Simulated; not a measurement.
**One shape, several levels: doublet BH2SCl+**

Wanted: a comparison of 6 runs (U-r2SCAN0/STO-3G, U-wB97X/STO-3G, UB2PLYP/STO-3G, UCAM-B3LYP/STO-3G, UHSE06/STO-3G, UCCSDT(Q)/STO-3G) of doublet BH2SCl+. 

Program for the calculation: unnamed code.

61 further runs of the same task are left out: 1 that didn't finish, 60 set aside as unsound or not needed.

## 1. Starting point

BH2SCl+ has 5 atoms, charge +1, and is taken as a doublet. SMILES of the parent species: `SBCl`. The shape is that of a PBE0-D4/def2-TZVP optimisation. This is one conformer, not always the lowest. That shape belongs to the parent species and isn't relaxed for this state.

Bond lengths: S1–B2 1.779 Å, B2–Cl3 1.745 Å, S1–H4 1.343 Å, B2–H5 1.189 Å. Angles: S1–B2–Cl3 118.6°, S1–B2–H5 122.1°, Cl3–B2–H5 119.3°, B2–S1–H4 96.0°.

## 2. A single-point energy at U-r2SCAN0/STO-3G (run 1)

The input, run.yaml:

```yaml
basis:
  gaussian: {orbitals: STO-3G}
crystal:
  periodic: [false, false, false]
  atoms:
    - symbol: S
      position_ang: [-1.294500, -0.008800, -0.323500]
    - symbol: B
      position_ang: [0.402900, -0.217800, 0.164700]
    - symbol: Cl
      position_ang: [0.888700, -1.738900, 0.868900]
    - symbol: H
      position_ang: [-1.157600, 1.248200, -0.777100]
    - symbol: H
      position_ang: [1.210400, 0.643400, 0.025700]
accuracy: high
hamiltonian: {xc: {name: r2SCAN0}}
magnetization: {spin_polarized: true, initial_magnetization: 1}
total_charge: 1
```

Launch:

```bash
$ dft run run.yaml --threads 1 --pin off --max-ram 2610MiB --events-out events.jsonl --progress --plain --runs-dir runs
```

Log:

```text
Warning: RAYON_NUM_THREADS=1 ignored (pool sized by the plan → 1); use --threads N
Functional definition: r2SCAN0
  name "r2SCAN0"
  parameter a = 0.25
  parameter k0 = 0.174
  parameter k1 = 0.065
  parameter a1 = 4.9479
  exchange = (1 - a)*r2scan_x(k0 = k0, k1 = k1, a1 = a1) + a*exact_x
  correlation = r2scan_c
450 factors; integrals over basis functions are off by at most 2.0e-8 eV
mean field evaluation 1: about -23792.5753 eV, gradient 1.3e1 eV
mean field evaluation 2: about -23784.0269 eV, gradient 3.2e1 eV
mean field evaluation 4: about -23794.6179 eV, gradient 1.3e0 eV
mean field evaluation 8: about -23794.6216 eV, gradient 8.5e-2 eV
mean field evaluation 16: about -23794.6217 eV, gradient 1.0e-5 eV
mean field -23794.62168730 eV, -874.4362184345 hartree, gradient 6.4e-8 eV, S^2 0.763547; 2 other end points of the search recorded, 0 dependent functions left out
reference -23794.62168782 eV, -874.4362184536 hartree; 20, 19 occupied and 5, 6 virtual orbitals, 450 factors
Total energy: -23794.62168782 eV, -874.4362184536 hartree
```

Run time: 7.8 s. Hardware: 1 thread of Arm Neoverse V1, shared host; peak memory 0.25 GiB.

## 3. A single-point energy at U-wB97X/STO-3G (run 2)

The input, job.yaml:

```yaml
crystal:
  periodic: [false, false, false]
  atoms:
    - symbol: S
      position_ang: [-1.294500, -0.008800, -0.323500]
    - symbol: B
      position_ang: [0.402900, -0.217800, 0.164700]
    - symbol: Cl
      position_ang: [0.888700, -1.738900, 0.868900]
    - symbol: H
      position_ang: [-1.157600, 1.248200, -0.777100]
    - symbol: H
      position_ang: [1.210400, 0.643400, 0.025700]
basis:
  gaussian:
    orbitals: STO-3G
total_charge: 1
magnetization:
  spin_polarized: true
  initial_magnetization: 1
hamiltonian:
  xc: {name: wB97X}
accuracy: high
```

Launch:

```bash
$ dft run job.yaml --threads 1 --pin off --max-ram 2610MiB --events-out events.jsonl --progress --plain --runs-dir runs
```

Log:

```text
Warning: RAYON_NUM_THREADS=1 ignored (pool sized by the plan → 1); use --threads N
Functional definition: wB97X
  name "wB97X"
  parameter omega = 0.3/bohr
  parameter cx = 0.157706
  parameter cx1 = 0.726479
  parameter cx2 = 1.04760
  parameter cx3 = -5.70635
  parameter cx4 = 13.2794
  parameter css1 = -4.33879
  parameter css2 = 18.2308
  parameter css3 = -31.7430
  parameter css4 = 17.2901
  parameter cos1 = 2.37031
  parameter cos2 = -11.3995
  parameter cos3 = 6.58405
  parameter cos4 = -3.78132
  exchange = spin_sum(e_x_unif_sr(omega)*poly(b97_u_x, 1 - cx, cx1, cx2, cx3, cx4)) + cx*exact_x_sr(omega)
      + exact_x_lr(omega)
  correlation = spin_sum(e_c_pw_same_spin*poly(b97_u_same, 1, css1, css2, css3, css4))
      + integral(e_c_pw_opposite_spin*poly(b97_u_opposite, 1, cos1, cos2, cos3, cos4))
450 factors; integrals over basis functions are off by at most 2.0e-8 eV
165 factors; integrals over basis functions are off by at most 1.0e-9 eV
mean field evaluation 1: about -23792.6879 eV, gradient 1.4e1 eV
mean field evaluation 2: about -23794.4942 eV, gradient 9.4e0 eV
mean field evaluation 4: about -23795.1413 eV, gradient 3.6e-1 eV
mean field evaluation 8: about -23795.1192 eV, gradient 3.9e-2 eV
mean field evaluation 16: about -23795.1193 eV, gradient 7.0e-5 eV
mean field -23795.11929021 eV, -874.4545050042 hartree, gradient 6.0e-8 eV, S^2 0.761601; 2 other end points of the search recorded, 0 dependent functions left out
reference -23795.11928875 eV, -874.4545049505 hartree; 20, 19 occupied and 5, 6 virtual orbitals, 450 factors
Total energy: -23795.11928875 eV, -874.4545049505 hartree
```

It took 15 s on 1 thread of Arm Neoverse V1, shared host; peak memory 0.44 GiB.

Run 3 isn't shown in full; the table further down has it.

## 4. A single-point energy at UCAM-B3LYP/STO-3G (run 4)

Changes to job.yaml since step 3:

```diff
@@ -14,10 +14,6 @@
 basis:
-  gaussian:
-    orbitals: STO-3G
+  gaussian: {orbitals: STO-3G}
 total_charge: 1
-magnetization:
-  spin_polarized: true
-  initial_magnetization: 1
-hamiltonian:
-  xc: {name: wB97X}
+magnetization: {spin_polarized: true, initial_magnetization: 1}
+hamiltonian: {xc: {name: CAM-B3LYP}}
 accuracy: high
```

Launch:

```bash
$ dft run job.yaml --threads 1 --pin off --max-ram 2610MiB --events-out events.jsonl --progress --plain --runs-dir runs
```

Log:

```text
Warning: RAYON_NUM_THREADS=1 ignored (pool sized by the plan → 1); use --threads N
Functional definition: CAM-B3LYP
  name "CAM-B3LYP"
  parameter alpha = 0.19
  parameter beta = 0.46
  parameter omega = 0.33/bohr
  parameter ac = 0.81
  exchange = (1 - alpha - beta)*b88_x + beta*b88_x_sr(omega) + alpha*exact_x + beta*exact_x_lr(omega)
  correlation = (1 - ac)*vwn5_c + ac*lyp_c
450 factors; integrals over basis functions are off by at most 2.0e-8 eV
180 factors; integrals over basis functions are off by at most 1.3e-9 eV
mean field evaluation 1: about -23791.3868 eV, gradient 1.4e1 eV
mean field evaluation 2: about -23791.2972 eV, gradient 1.7e1 eV
mean field evaluation 4: about -23793.7161 eV, gradient 3.2e-1 eV
mean field evaluation 8: about -23793.6916 eV, gradient 1.9e-2 eV
mean field evaluation 16: about -23793.6916 eV, gradient 3.3e-5 eV
mean field -23793.69158293 eV, -874.4020377294 hartree, gradient 9.0e-8 eV, S^2 0.761785; 2 other end points of the search recorded, 0 dependent functions left out
reference -23793.69159660 eV, -874.4020382316 hartree; 20, 19 occupied and 5, 6 virtual orbitals, 450 factors
Total energy: -23793.69159660 eV, -874.4020382316 hartree
```

Wall time 3.6 s (1 thread of Arm Neoverse V1, shared host); peak memory 0.15 GiB.

Run 5 isn't shown in full; the table further down has it.

## 5. A single-point energy at UCCSDT(Q)/STO-3G (run 6)

The input, in.yaml:

```yaml
crystal:
  periodic: [false, false, false]
  atoms:
    - symbol: S
      position_ang: [-1.294500, -0.008800, -0.323500]
    - symbol: B
      position_ang: [0.402900, -0.217800, 0.164700]
    - symbol: Cl
      position_ang: [0.888700, -1.738900, 0.868900]
    - symbol: H
      position_ang: [-1.157600, 1.248200, -0.777100]
    - symbol: H
      position_ang: [1.210400, 0.643400, 0.025700]
basis:
  gaussian: {orbitals: STO-3G}
total_charge: 1
magnetization: {spin_polarized: true, initial_magnetization: 1}
correlation: {method: ccsdt_q, frozen_orbitals: {B: 1, Cl: 5, H: 0, S: 5}}
accuracy: high
scf: {omitted_lower_state_checks: [cluster_reference, increment]}
```

Launch:

```bash
$ dft run in.yaml --threads 1 --pin off --max-ram 2610MiB --events-out events.jsonl --progress --plain --runs-dir runs
```

Log:

```text
Warning: RAYON_NUM_THREADS=1 ignored (pool sized by the plan → 1); use --threads N
[... 12 lines left out ...]
11 core orbitals not correlated: weight in the atoms' cores, before any rotation towards them, 1.000 or more for the frozen orbitals, at most 0.000 for the correlated occupied ones
[... 34 lines left out ...]
Total energy: -23760.23742067 eV, -873.1726199422 hartree
Checks for a lower state left out: cluster_reference, increment
```

It took 2.1 s on 1 thread of Arm Neoverse V1, shared host; peak memory 0.12 GiB.

## 6. The series

```
run              level  frozen core orbitals  energy (Eh)   ⟨S²⟩  wall time
  1   U-r2SCAN0/STO-3G                     –  -874.436218  0.764      7.8 s
  2     U-wB97X/STO-3G                     –  -874.454505  0.762       15 s
  3     UB2PLYP/STO-3G                    11  -874.091917  0.762      3.6 s
  4  UCAM-B3LYP/STO-3G                     –  -874.402038  0.762      3.6 s
  5      UHSE06/STO-3G                     –  -874.142504  0.761      4.2 s
  6   UCCSDT(Q)/STO-3G                    11  -873.172620  0.758      2.1 s
```

## 7. Outcome

| quantity | value |
| --- | --- |
| run 6: total energy | -873.17262 Eh |
| run 6: correlation energy (11 core orbitals frozen) | -99.0 mEh |
| run 6: ⟨S²⟩ of the reference determinant | 0.758 |
| run 6: T1 diagnostic | 0.029 |

What this shows: Totals of different functionals can't be ranked against each other. In runs 1, 2, 3, 4, 5, 6 the basis is minimal, so the values are rough. All runs together took 36 s, the longest 15 s.
